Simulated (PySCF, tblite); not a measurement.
# C₄H₇N: deprotonation, part 3 of 3

tblite 0.8.0 and PySCF 2.14.0. Atoms count from 0.

### Step 23. Single point (C4H7N): wB97X-D3(BJ)/def2-SVP

Geometry: PBE0-D3(BJ)/ma-def2-SVP.

What the job is given:

```
{"job": {"kind": "sp", "xc": "wB97X", "basis": "def2-SVP", "d3": "d3bj", "grid": 2}, "charge": 0, "multiplicity": 1}
C      1.026605    -0.853607     0.254476
C      0.142146     0.232084    -0.362884
C     -1.350069    -0.041040    -0.161465
C      0.500219     1.550225     0.168422
N      0.779382     2.586427     0.602796
H      0.860344    -0.922720     1.339897
H      0.784302    -1.828866    -0.192895
H      2.093102    -0.649760     0.083678
H      0.347640     0.278326    -1.446978
H     -1.968952     0.741489    -0.622777
H     -1.615872    -1.006272    -0.617168
H     -1.597789    -0.087035     0.909566
```

Log:

```text
coarse grid: 9752 points
cycle   1  E = -211.2373174498  dE =  5.304e-01  |g| = 5.056e-01  |ddm| = 3.397e+00
cycle   2  E = -211.1836183329  dE =  5.370e-02  |g| = 7.636e-01  |ddm| = 9.532e-01
cycle   3  E = -211.3062550127  dE = -1.226e-01  |g| = 3.216e-02  |ddm| = 5.264e-01
cycle   4  E = -211.3066128100  dE = -3.578e-04  |g| = 1.618e-02  |ddm| = 8.024e-02
cycle   5  E = -211.3066776063  dE = -6.480e-05  |g| = 3.109e-03  |ddm| = 2.181e-02
cycle   6  E = -211.3066811305  dE = -3.524e-06  |g| = 7.971e-04  |ddm| = 7.221e-03
final grid: 93432 points
cycle   7  E = -211.3274779968  dE = -1.123e-05  |g| = 1.759e-03  |ddm| = 1.437e-02
cycle   8  E = -211.3274783864  dE = -3.896e-07  |g| = 1.431e-03  |ddm| = 3.365e-03
cycle   9  E = -211.3274788358  dE = -4.494e-07  |g| = 4.045e-04  |ddm| = 1.351e-03
cycle  10  E = -211.3274788666  dE = -3.080e-08  |g| = 1.848e-04  |ddm| = 3.883e-04
cycle  11  E = -211.3274788742  dE = -7.628e-09  |g| = 1.386e-05  |ddm| = 2.191e-04
converged SCF energy = -211.3274788742
```

It took 2.9 s on 1 thread of Arm Neoverse V1, shared host; peak memory 0.72 GiB.

Energy -211.327479 Eh. This run belongs to a set with a faulty input, which the set's summary names.

### Step 24. Single point (C4H6N− (triplet)): wB97X-D3(BJ)/def2-SVP

Geometry: PBE0-D3(BJ)/ma-def2-SVP, that of another charge or spin state.

What the job is given:

```
{"job": {"kind": "sp", "xc": "wB97X", "basis": "def2-SVP", "d3": "d3bj", "grid": 2}, "charge": -1, "multiplicity": 3}
C      1.018456    -0.850491     0.318879
C      0.101488     0.269597    -0.066942
C     -1.362920    -0.045358    -0.090735
C      0.524664     1.579892     0.052559
N      0.893985     2.707144     0.129461
H      0.826745    -1.262634     1.345609
H      0.936203    -1.724433    -0.364117
H      2.074594    -0.533558     0.302387
H     -1.960866     0.830722    -0.392634
H     -1.612496    -0.863124    -0.802041
H     -1.772192    -0.383382     0.898739
```

Log:

```text
coarse grid: 9128 points
cycle   1  E = -210.3985803890  dE =  6.935e-01  |g| = 4.490e-01  |ddm| = 2.966e+00
cycle   2  E = -210.3329581494  dE =  6.562e-02  |g| = 6.246e-01  |ddm| = 8.093e+00
cycle   3  E = -210.5306366686  dE = -1.977e-01  |g| = 6.286e-02  |ddm| = 4.783e+00
cycle   4  E = -210.5339596730  dE = -3.323e-03  |g| = 3.834e-02  |ddm| = 4.534e-01
cycle   5  E = -210.5352683057  dE = -1.309e-03  |g| = 1.065e-02  |ddm| = 1.278e-01
cycle   6  E = -210.5355791049  dE = -3.108e-04  |g| = 6.245e-03  |ddm| = 2.316e-01
cycle   7  E = -210.5356596843  dE = -8.058e-05  |g| = 2.843e-03  |ddm| = 1.149e-01
cycle   8  E = -210.5356863056  dE = -2.662e-05  |g| = 1.343e-03  |ddm| = 7.886e-02
cycle   9  E = -210.5356958610  dE = -9.555e-06  |g| = 6.560e-04  |ddm| = 5.036e-02
final grid: 88056 points
cycle  10  E = -210.5561263757  dE = -1.095e-05  |g| = 1.130e-03  |ddm| = 1.322e-02
cycle  11  E = -210.5561280024  dE = -1.627e-06  |g| = 8.389e-04  |ddm| = 1.497e-02
cycle  12  E = -210.5561286939  dE = -6.915e-07  |g| = 3.754e-04  |ddm| = 6.003e-03
cycle  13  E = -210.5561293268  dE = -6.329e-07  |g| = 3.022e-04  |ddm| = 1.078e-02
cycle  14  E = -210.5561296274  dE = -3.006e-07  |g| = 1.455e-04  |ddm| = 9.207e-03
cycle  15  E = -210.5561297768  dE = -1.494e-07  |g| = 6.527e-05  |ddm| = 9.686e-03
cycle  16  E = -210.5561297894  dE = -1.262e-08  |g| = 2.114e-05  |ddm| = 2.458e-03
cycle  17  E = -210.5561297919  dE = -2.571e-09  |g| = 9.311e-06  |ddm| = 1.206e-03
converged SCF energy = -210.5561297919
```

It took 6 s on 1 thread of Arm Neoverse V1, shared host; peak memory 0.72 GiB.

Energy -210.556130 Eh. This run belongs to a set with a faulty input, which the set's summary names.

### Step 25. Single point (C4H6N− (triplet)): wB97X-D3(BJ)/def2-SVP

Geometry: PBE0-D3(BJ)/ma-def2-SVP, that of another charge or spin state.

What the job is given:

```
{"job": {"kind": "sp", "xc": "wB97X", "basis": "def2-SVP", "d3": "d3bj", "grid": 2}, "charge": -1, "multiplicity": 3}
C      0.896082    -1.080919    -0.095049
C      0.073087     0.122374    -0.519296
C     -1.382875     0.038922    -0.047820
C      0.633225     1.432377    -0.093360
N      1.154902     2.412031     0.268419
H      1.897985    -1.052644    -0.566106
H      1.036167    -1.071976     1.005659
H      0.063454     0.177923    -1.625838
H     -1.990388     0.909377    -0.358156
H     -1.816943    -0.889525    -0.448277
H     -1.415868    -0.029589     1.051878
```

Log:

```text
coarse grid: 9128 points
cycle   1  E = -210.3736520514  dE =  6.206e-01  |g| = 4.377e-01  |ddm| = 2.981e+00
cycle   2  E = -210.3157774658  dE =  5.787e-02  |g| = 6.057e-01  |ddm| = 5.255e+00
cycle   3  E = -210.4943678315  dE = -1.786e-01  |g| = 5.648e-02  |ddm| = 2.485e+00
cycle   4  E = -210.4974228310  dE = -3.055e-03  |g| = 3.495e-02  |ddm| = 3.310e-01
cycle   5  E = -210.4988129160  dE = -1.390e-03  |g| = 1.375e-02  |ddm| = 3.783e-01
cycle   6  E = -210.4994901584  dE = -6.772e-04  |g| = 9.429e-03  |ddm| = 3.332e-01
cycle   7  E = -210.5000207701  dE = -5.306e-04  |g| = 7.518e-03  |ddm| = 3.815e-01
cycle   8  E = -210.5004046082  dE = -3.838e-04  |g| = 5.436e-03  |ddm| = 3.656e-01
cycle   9  E = -210.5007618663  dE = -3.573e-04  |g| = 3.446e-03  |ddm| = 5.087e-01
cycle  10  E = -210.5009011573  dE = -1.393e-04  |g| = 1.628e-03  |ddm| = 3.826e-01
cycle  11  E = -210.5009324363  dE = -3.128e-05  |g| = 7.442e-04  |ddm| = 2.045e-01
cycle  12  E = -210.5009353590  dE = -2.923e-06  |g| = 6.132e-04  |ddm| = 2.231e-02
final grid: 88056 points
cycle  13  E = -210.5219083057  dE = -1.117e-05  |g| = 1.184e-03  |ddm| = 2.000e-02
cycle  14  E = -210.5219100156  dE = -1.710e-06  |g| = 9.347e-04  |ddm| = 1.376e-02
cycle  15  E = -210.5219109991  dE = -9.835e-07  |g| = 4.306e-04  |ddm| = 6.077e-03
cycle  16  E = -210.5219119295  dE = -9.304e-07  |g| = 3.849e-04  |ddm| = 9.367e-03
cycle  17  E = -210.5219129129  dE = -9.834e-07  |g| = 3.069e-04  |ddm| = 1.067e-02
cycle  18  E = -210.5219153796  dE = -2.467e-06  |g| = 2.270e-04  |ddm| = 3.314e-02
cycle  19  E = -210.5219168307  dE = -1.451e-06  |g| = 1.734e-04  |ddm| = 2.720e-02
cycle  20  E = -210.5219178780  dE = -1.047e-06  |g| = 1.114e-04  |ddm| = 2.929e-02
cycle  21  E = -210.5219182226  dE = -3.447e-07  |g| = 7.983e-05  |ddm| = 1.502e-02
cycle  22  E = -210.5219183831  dE = -1.605e-07  |g| = 4.839e-05  |ddm| = 1.162e-02
cycle  23  E = -210.5219184411  dE = -5.798e-08  |g| = 2.338e-05  |ddm| = 8.921e-03
cycle  24  E = -210.5219184481  dE = -7.051e-09  |g| = 1.465e-05  |ddm| = 2.811e-03
converged SCF energy = -210.5219184481
```

Wall time 8.1 s (1 thread of Arm Neoverse V1, shared host).

Energy -210.521918 Eh. This run belongs to a set with a faulty input, which the set's summary names.

### Step 26. Deprotonation: wB97X-D3(BJ)/def2-SVP

This step combines the energies above: geometries from PBE0-D3(BJ)/ma-def2-SVP, zero-point and thermal terms from PBE0-D3(BJ)/ma-def2-SVP.

What the job is given:

```
{"job": {"kind": "ac", "geom": {"xc": "PBE0", "basis": "ma-def2-SVP", "d3": "d3bj", "grid": 1}, "hess": 1, "level": {"xc": "wB97X", "basis": "def2-SVP", "d3": "d3bj"}}, "charge": 0, "multiplicity": 1}
C      1.026605    -0.853607     0.254476
C      0.142146     0.232084    -0.362884
C     -1.350069    -0.041040    -0.161465
C      0.500219     1.550225     0.168422
N      0.779382     2.586427     0.602796
H      0.860344    -0.922720     1.339897
H      0.784302    -1.828866    -0.192895
H      2.093102    -0.649760     0.083678
H      0.347640     0.278326    -1.446978
H     -1.968952     0.741489    -0.622777
H     -1.615872    -1.006272    -0.617168
H     -1.597789    -0.087035     0.909566
```

Output (the driver's rows laid out field by field):

```text
deprotonation site by site, wB97X-D3(BJ)/def2-SVP // PBE0-D3(BJ)/ma-def2-SVP

row 1
  formula                 C4H6N
  charge                  -1
  multiplicity            1
  smiles                  CC(C)=C=[N-]
  kept                    yes
  pieces                  1
  point_group             Cs
  atom                    1
  element                 C
  electronic              2025.18
  enthalpy                1990.13
  free_energy             1955.42
  flags                   spin_contaminated
  share_gas               1.0

row 2
  formula                 C4H6N
  charge                  -1
  multiplicity            1
  smiles                  [CH2-][C@@H](C)C#N
  kept                    yes
  pieces                  1
  point_group             C1
  atom                    0
  element                 C
  electronic              2115.0
  enthalpy                2078.82
  free_energy             2046.58
  flags                   spin_contaminated
  share_gas               1.07e-16
```

It took 17 s on 1 thread of Arm Neoverse V1, shared host.

Diagnosis: the input is at fault (one of the partners is given too high a spin), so its values are no properties of the molecule.

### Step 27. What came out

This closing draws on all 3 parts.

| quantity | value |
| --- | --- |
| strongest single infrared mode (GFN2-xTB) | 2412 cm⁻¹, 175 km/mol |
| zero-point energy (GFN2-xTB) | 63.4 kcal/mol |
| point group | Cs |
| rotational constants (main isotopes) | 7.95, 3.97, 2.90 GHz |
| ΔH of deprotonation, C1 (wB97X-D3(BJ)/ma-def2-TZVP) | 1587.7 kJ/mol |
| ΔH of deprotonation, C0 (wB97X-D3(BJ)/ma-def2-TZVP) | 1675.4 kJ/mol |
| runs | 0 failed, 1 ended on unsound input |

What this shows: All 30 modes are real, so the xTB geometry is a minimum. The strongest single mode, at 2412 cm⁻¹, moves mainly C3 and N4. GFN2-xTB is a fitted tight-binding method: band positions and strengths are rough. Its intensities can rank the bands wrongly. Over 3 steps the energy fell by 0.043 eV; of the close pairs, C1–C3 changed most, 1.446 to 1.466 Å (PBE0/ma-def2-SVP). At wB97X-D3(BJ)/ma-def2-TZVP the ΔH of deprotonation runs from 1587.7 kJ/mol (C1) to 1675.4 kJ/mol (C0).
